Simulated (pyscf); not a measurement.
Substitution at O: H₃C–O• (SMILES C[O]) + HO–OH (SMILES OO) → H₃C–O–OH (SMILES COO) + OH• (SMILES [OH])

Gas phase, doublet surface, charge 0. Bonds broken: O3–O7. Bonds formed: O2–O3. PySCF, gas phase, ωB97X-D3(BJ)/def2-SVP geometries.

Transition state (Å):

```xyz
9

C     -2.0818     0.4642    -0.1497
O     -1.4760    -0.7732     0.0231
O      0.1988    -0.4423    -0.1080
H     -3.1633     0.2814    -0.0132
H     -1.9294     0.8707    -1.1669
H     -1.7556     1.2076     0.6020
O      1.6533     0.0114    -0.9415
H      0.4351    -1.3822    -0.1311
H      1.5837     0.9482    -0.6952
```

One imaginary mode, 976i cm⁻¹; descent along it reached the two sides named, in the forms told below.

```json
[
 {"bond": "O3–O7", "change": "breaks", "reactant side (Å)": "1.425", "saddle": "1.737", "product side": "2.473"},
 {"bond": "O2–O3", "change": "forms", "reactant side (Å)": "2.8", "saddle": "1.712", "product side": "1.417"}
]
```

Electronic energies relative to the separated reactants (kcal/mol):

```json
[
 {"level": "ωB97X-D3(BJ)/def2-TZVP", "barrier": "25.8", "reaction energy": "+7.4"},
 {"level": "PBE/def2-TZVP", "barrier": "6.7", "reaction energy": "+10.6"},
 {"level": "r²SCAN/def2-TZVP", "barrier": "12.0", "reaction energy": "+8.1"},
 {"level": "B3LYP-D3(BJ)/def2-TZVP", "barrier": "17.4", "reaction energy": "+8.0"},
 {"level": "PBE0-D3(BJ)/def2-TZVP", "barrier": "21.4", "reaction energy": "+8.0"},
 {"level": "M06-2X/def2-TZVP", "barrier": "29.2", "reaction energy": "+6.4"},
 {"level": "ωB97M-D3(BJ)/def2-TZVP", "barrier": "25.4", "reaction energy": "+7.3"},
 {"level": "HF/def2-TZVP", "barrier": "27.6", "reaction energy": "+3.8"}
]
```

With ωB97M-D3(BJ)/def2-TZVP energies and thermal terms (ideal gas, 1 atm, RRHO with modes under 100 cm⁻¹ raised to 100, one conformer, R ln 2 for rigid chiral ones), in kcal/mol:

```
T (K)   ΔH‡   ΔG‡    ΔH     ΔG
-----  ----  ----  ----  -----
298    26.0  36.1  +7.6   +8.7
600    26.6  46.1  +8.0   +9.7
900    27.3  55.7  +8.4  +10.4
1200   27.9  65.1  +8.7  +11.1
```

On the reactant side the descent ends in a complex (not fully relaxed), 6.4 kcal/mol under the separated species and 32.1 kcal/mol under the saddle at ωB97X-D3(BJ)/def2-TZVP. On the product side the descent ends in a complex (not fully relaxed), 4.1 kcal/mol under the separated species and 22.5 kcal/mol under the saddle at ωB97X-D3(BJ)/def2-TZVP. At PBE the saddle lies under the separated products, which points to a path from their complex (located at ωB97X-D3(BJ) alone), and parting the products costs more than the saddle. H₃C–O• lies 7.0 kcal/mol over its isomer •H₂C–OH, and others may lie lower still (electronic energy, ωB97M-D3(BJ)). H₃C–O–OH lies 63.6 kcal/mol over its isomer HO–CH₂–OH, and others may lie lower still (electronic energy, ωB97M-D3(BJ)). This is the saddle that the search found; another between the same sides may lie lower. The angle at the attacked O is 155°. An unrestricted DFT solution here is markedly spin-contaminated. Left out: orbital degeneracy and the spin-orbit lowering of OH. The orbital near-degeneracy of the XH₃O or XH₃S radical is left out.
